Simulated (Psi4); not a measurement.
# M06-2X/6-31G(d) (spherical functions, sweep point 5) run of SiH2F2 (SiF2H2)

Aim: the vertical ionisation energy of SiH2F2 (SiF2H2) at M06-2X/6-31G* (spherical functions, sweep point 5), from 2 runs. 

The results are computed with Psi4 1.11.

4 further runs of the same task are left out: 4 set aside as unsound or not needed.

## (1) The structure to begin with

SiH2F2: 5 atoms, total charge 0, spin state singlet. As SMILES, `[H][Si]([H])(F)F`. The shape is that of a GFN2-xTB optimisation.

Bond lengths: Si1–F2 1.594 Å, Si1–F3 1.594 Å, Si1–H4 1.442 Å, Si1–H5 1.443 Å. Angles: F2–Si1–F3 103.0°, F2–Si1–H4 107.9°, F2–Si1–H5 107.9°, F3–Si1–H4 107.9°, F3–Si1–H5 108.0°, H4–Si1–H5 120.8°.

## (2) The energy at M06-2X/6-31G(d) (spherical functions, sweep point 5)

The input, input.inp:

```
memory 1.6 GB

molecule system {
  Si    -0.091360     0.000560    -0.064290
  F      0.009240    -0.018840     1.526500
  F      1.436020     0.010630    -0.519740
  H     -0.680140     1.257800    -0.455540
  H     -0.673740    -1.250150    -0.486920
  units angstrom
  symmetry c1
}

set basis 6-31G*
set reference rks
set puream true
set scf_type pk
set dft_radial_points 75
set dft_spherical_points 302

energy('m06-2x')
```

On the command line:

```
$ psi4 input.inp input.out -n 1
```

input.out:

```text
[...]
  Running in c1 symmetry.
[...]
  Nuclear repulsion =  119.076698466433129
[...]
  Multiplicity = 1
[...]
  Nalpha       = 17
  Nbeta        = 17
[...]
    Number of basis functions: 50
[...]
   @RKS iter   1:  -490.31995636702504   -5.53715e-01   7.82913e-03 ADIIS/DIIS
[...]
   @RKS iter   6:  -490.37026283277686   -7.13892e-08   8.71065e-07 DIIS
[...]
    Orbital Energies [Eh]
    ---------------------
    Doubly Occupied:
       1A    -67.078307     2A    -25.240914     3A    -25.240710
       4A     -5.618616     5A     -3.928482     6A     -3.927018
       7A     -3.924812     8A     -1.334530     9A     -1.313366
      10A     -0.664221    11A     -0.572645    12A     -0.560113
      13A     -0.557559    14A     -0.512959    15A     -0.497067
      16A     -0.487356    17A     -0.417653
[...]
  @RKS Final Energy:  -490.37026283277686
   => Energetics <=
    Nuclear Repulsion Energy =            119.0766984664331289
    One-Electron Energy =                -918.4517369007112393
    Two-Electron Energy =                 329.3353211779655680
    DFT Exchange-Correlation Energy =     -20.3305455764642637
    Empirical Dispersion Energy =           0.0000000000000000
    VV10 Nonlocal Energy =                  0.0000000000000000
    Total Energy =                       -490.3702628327768593
[...]
 Multipole Moments:
 ------------------------------------------------------------------------------------
     Multipole            Electronic (a.u.)      Nuclear  (a.u.)        Total (a.u.)
 ------------------------------------------------------------------------------------
 L = 1.  Multiply by 2.5417464519 to convert [e a0] to [Debye]
 Dipole X            :          1.9835830           -2.6380780           -0.6544950
 Dipole Y            :         -0.0111507            0.0149484            0.0037976
 Dipole Z            :          1.3789661           -1.8370770           -0.4581109
 Magnitude           :                                                    0.7989015
[...]
```

It took 2.4 s on 1 thread of AMD EPYC 9R45 (Zen 5), shared host; peak memory 0.57 GiB.

## (3) The doublet cation, same level

The input, input.inp:

```
memory 1.6 GB

molecule {
  1 2
  Si    -0.091360     0.000560    -0.064290
  F      0.009240    -0.018840     1.526500
  F      1.436020     0.010630    -0.519740
  H     -0.680140     1.257800    -0.455540
  H     -0.673740    -1.250150    -0.486920
  units angstrom
  symmetry c1
}

set {
  basis                6-31G*
  reference            uks
  puream               true
  scf_type             pk
  dft_radial_points    75
  dft_spherical_points 302
  maxiter              150
}

E = energy('m06-2x')
print_variables()
```

On the command line:

```
$ psi4 input.inp input.out -n 1
```

input.out:

```text
[...]
  Running in c1 symmetry.
[...]
  Nuclear repulsion =  119.076698466433129
[...]
  Multiplicity = 2
[...]
  Nalpha       = 17
  Nbeta        = 16
[...]
    Number of basis functions: 50
[...]
   @UKS iter   1:  -489.82723815507592   -6.09968e-02   7.45388e-03 ADIIS/DIIS
[...]
   @UKS iter   9:  -489.88963033651856   -5.22891e-09   3.92937e-07 DIIS
[...]
   @S^2 Observed:                7.621511756E-01
[...]
    Orbital Energies [Eh]
    ---------------------
    Alpha Occupied:
       1A    -67.398554     2A    -25.535789     3A    -25.535616
       4A     -5.938249     5A     -4.248266     6A     -4.246356
       7A     -4.245678     8A     -1.619222     9A     -1.597967
      10A     -0.969916    11A     -0.861490    12A     -0.850921
      13A     -0.848759    14A     -0.801625    15A     -0.789859
      16A     -0.773346    17A     -0.759079
    Alpha Virtual:
      18A     -0.203645    19A     -0.188077    20A     -0.125238
      21A     -0.069145    22A     -0.044856    23A     -0.004947
      24A      0.093089    25A      0.112611    26A      0.313557
[...]
  @UKS Final Energy:  -489.88963033651856
   => Energetics <=
    Nuclear Repulsion Energy =            119.0766984664331289
    One-Electron Energy =                -908.3618531934503153
    Two-Electron Energy =                 319.5277274312860527
    DFT Exchange-Correlation Energy =     -20.1322030407873918
    Empirical Dispersion Energy =           0.0000000000000000
    VV10 Nonlocal Energy =                  0.0000000000000000
    Total Energy =                       -489.8896303365185645
[...]
 Multipole Moments:
 ------------------------------------------------------------------------------------
     Multipole            Electronic (a.u.)      Nuclear  (a.u.)        Total (a.u.)
 ------------------------------------------------------------------------------------
 L = 1.  Multiply by 2.5417464519 to convert [e a0] to [Debye]
 Dipole X            :          0.9360592           -2.6380780           -1.7020188
 Dipole Y            :         -0.0058519            0.0149484            0.0090965
 Dipole Z            :          0.6513689           -1.8370770           -1.1857081
 Magnitude           :                                                    2.0743323
[...]
```

Wall time 4.2 s (1 thread of AMD EPYC 9R45 (Zen 5), shared host); peak memory 0.57 GiB.

## (4) Results

Level: M06-2X/6-31G* (spherical functions, sweep point 5).

| quantity | value |
| --- | --- |
| singlet SiH2F2: total energy | -490.37026 Eh |
| singlet SiH2F2: dipole moment | 2.03 D |
| singlet SiH2F2: HOMO energy | -11.36 eV |
| singlet SiH2F2: LUMO energy | 1.47 eV |
| singlet SiH2F2: HOMO–LUMO gap | 12.84 eV |
| doublet cation: total energy | -489.88963 Eh |
| doublet cation: HOMO energy (highest over α and β) | -20.33 eV |
| doublet cation: LUMO energy (lowest over α and β) | -14.80 eV |
| doublet cation: ⟨S²⟩ | 0.762 |
| vertical ionisation energy (to the doublet cation) | 13.079 eV |

The vertical ionisation energy comes to 13.08 eV (302 kcal/mol). −ε(HOMO) before ionisation, 11.36 eV, is 1.71 eV below this ionisation energy.
